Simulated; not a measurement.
# One shape, several levels: O3 (ozone)

Wanted: a comparison of 5 runs (HF/STO-3G, SVWN5/def2-TZVPP, RPA@PBE0/def2-TZVPP, CCSD/def2-TZVPP, CCSD(T)/def2-TZVPP) of O3 (ozone). 

The results are computed with an electronic-structure code.

20 further runs of the same task are left out: 2 that didn't finish, 18 set aside as unsound or not needed.

## (1) The structure to begin with

O3 has 3 atoms, charge 0, and is taken as a singlet. As SMILES, `O=[O+][O-]`. The O2–O3 distance was set to 2.724 Å, away from the relaxed value. At this shape a bond of the SMILES string is far longer than usual.

Bond lengths: O1–O2 1.238 Å.

## (2) A single-point energy at HF/STO-3G (run 1)

job.yaml

```yaml
crystal:
  periodic: [false, false, false]
  atoms:
    - {symbol: O, position_ang: [1.317788, -1.941243, 0.518342]}
    - {symbol: O, position_ang: [0.240188, -1.722943, -0.050558]}
    - {symbol: O, position_ang: [-0.619800, 0.853500, -0.250100]}
basis:
  gaussian:
    orbitals: STO-3G
accuracy: high
output: {orbitals: {seedname: orbitals}}
hamiltonian:
  xc: hf
```

Run with:

```sh
dft run job.yaml --threads 1 --pin off --max-ram 3480MiB --events-out events.jsonl --progress --plain --runs-dir runs
```

Output:

```text
Warning: RAYON_NUM_THREADS=1 ignored (pool sized by the plan → 1); use --threads N
Functional definition: HF
  name "HF"
  exchange = exact_x
  correlation = 0
234 factors; integrals over basis functions are off by at most 5.4e-8 eV
mean field evaluation 1: about -5965.6904 eV, gradient 1.8e1 eV
mean field evaluation 2: about -5965.6799 eV, gradient 1.8e1 eV
mean field evaluation 4: about -5963.6643 eV, gradient 3.0e1 eV
mean field evaluation 8: about -6019.5183 eV, gradient 2.2e0 eV
mean field evaluation 16: about -6019.5483 eV, gradient 9.8e-7 eV
mean field evaluation 32: about -6019.5326 eV, gradient 4.9e-2 eV
mean field evaluation 64: about -6019.5101 eV, gradient 7.5e-2 eV
mean field evaluation 96: about -6019.5158 eV, gradient 8.5e-1 eV
mean field evaluation 128: about -6019.5144 eV, gradient 7.1e-2 eV
mean field evaluation 160: about -6019.4858 eV, gradient 3.0e-3 eV
mean field evaluation 192: about -6019.5055 eV, gradient 1.8e-1 eV
mean field evaluation 224: about -5810.4771 eV, gradient 1.6e2 eV
mean field -6019.54828178 eV, -221.2143191590 hartree, gradient 1.2e-8 eV, S^2 0.000000; 6 other end points of the search recorded, 0 dependent functions left out
reference -6019.54828178 eV, -221.2143191590 hartree; 12, 12 occupied and 3, 3 virtual orbitals, 234 factors
Total energy: -6019.54828178 eV, -221.2143191590 hartree
```

Run time: 0.2 s. Hardware: 1 thread of Arm Neoverse V1, shared host.

## (3) The energy at SVWN5/def2-TZVPP (run 2)

molecule.yaml

```yaml
crystal:
  periodic: [false, false, false]
  atoms:
    - symbol: O
      position_ang: [1.317788, -1.941243, 0.518342]
    - symbol: O
      position_ang: [0.240188, -1.722943, -0.050558]
    - symbol: O
      position_ang: [-0.619800, 0.853500, -0.250100]
basis:
  gaussian: {orbitals: def2-TZVPP}
magnetization: {spin_polarized: false, initial_magnetization: 0}
hamiltonian: {xc: {name: SVWN5}}
accuracy: high
output: {orbitals: {seedname: orbitals}}
```

Run with:

```sh
dft run molecule.yaml --threads 1 --pin off --max-ram 3480MiB --events-out events.jsonl --progress --plain --runs-dir runs
```

Output, shortened:

```text
Warning: RAYON_NUM_THREADS=1 ignored (pool sized by the plan → 1); use --threads N
Functional definition: SVWN5
  name "SVWN5"
[...]
1335 factors; integrals over basis functions are off by at most 3.9e-8 eV
[...]
mean field -6089.60713812 eV, -223.7889346420 hartree, gradient 8.3e-8 eV, S^2 0.000000; 5 other end points of the search recorded, 0 dependent functions left out
reference -6089.60714001 eV, -223.7889347113 hartree; 12, 12 occupied and 81, 81 virtual orbitals, 1335 factors
Total energy: -6089.60714001 eV, -223.7889347113 hartree
```

Wall time 7.5 s (1 thread of Arm Neoverse V1, shared host); peak memory 0.15 GiB.

Runs 3 to 4 aren't shown in full; the table further down has their settings and results.

## (4) The energy at CCSD(T)/def2-TZVPP (run 5)

molecule.yaml

```yaml
crystal:
  periodic: [false, false, false]
  atoms:
    - {symbol: O, position_ang: [1.317788, -1.941243, 0.518342]}
    - {symbol: O, position_ang: [0.240188, -1.722943, -0.050558]}
    - {symbol: O, position_ang: [-0.619800, 0.853500, -0.250100]}
basis:
  gaussian: {orbitals: def2-TZVPP}
accuracy: high
correlation: {method: ccsd_t, frozen_orbitals: {O: 1}}
scf: {omitted_lower_state_checks: [cluster_reference, increment]}
```

Run with:

```sh
dft run molecule.yaml --threads 1 --pin off --max-ram 3480MiB --events-out events.jsonl --progress --plain --runs-dir runs
```

Output:

```text
Warning: RAYON_NUM_THREADS=1 ignored (pool sized by the plan → 1); use --threads N
[... 24 lines left out ...]
3 core orbitals not correlated: weight in the atoms' cores, before any rotation towards them, 1.000 or more for the frozen orbitals, at most 0.000 for the correlated occupied ones
[... 107 lines left out ...]
Total energy: -6122.15610770 eV, -224.9850872116 hartree
Checks for a lower state left out: cluster_reference, increment
```

Run time: 32 s. Hardware: 1 thread of Arm Neoverse V1, shared host; peak memory 0.47 GiB.

## (5) Overview of the runs

```tsv
run	level	frozen core orbitals	energy (Eh)	wall time
1	HF/STO-3G	–	-221.214319	0.2 s
2	SVWN5/def2-TZVPP	–	-223.788935	7.5 s
3	RPA@PBE0/def2-TZVPP	3	-225.184294	17 s
4	CCSD/def2-TZVPP	3	-224.952066	32 s
5	CCSD(T)/def2-TZVPP	3	-224.985087	32 s
```

## (6) Summary of results

| quantity | value |
| --- | --- |
| run 5: total energy | -224.98509 Eh |
| run 5: correlation energy (3 core orbitals frozen) | -704.9 mEh |
| run 5: (T) correction | -33.02 mEh |
| run 5: T1 diagnostic | 0.017 |

In runs 3, 4, 5 the log says that unrestricted orbitals would lower the reference, so the values rest on an unstable closed-shell determinant (other closed-shell runs at this shape may share the fault). In run 1 the basis is minimal, so the values are rough. In runs 1, 2, 3, 4, 5 a closed-shell determinant meets a far-stretched bond, which it describes badly. All runs together took 89 s, the longest 32 s.
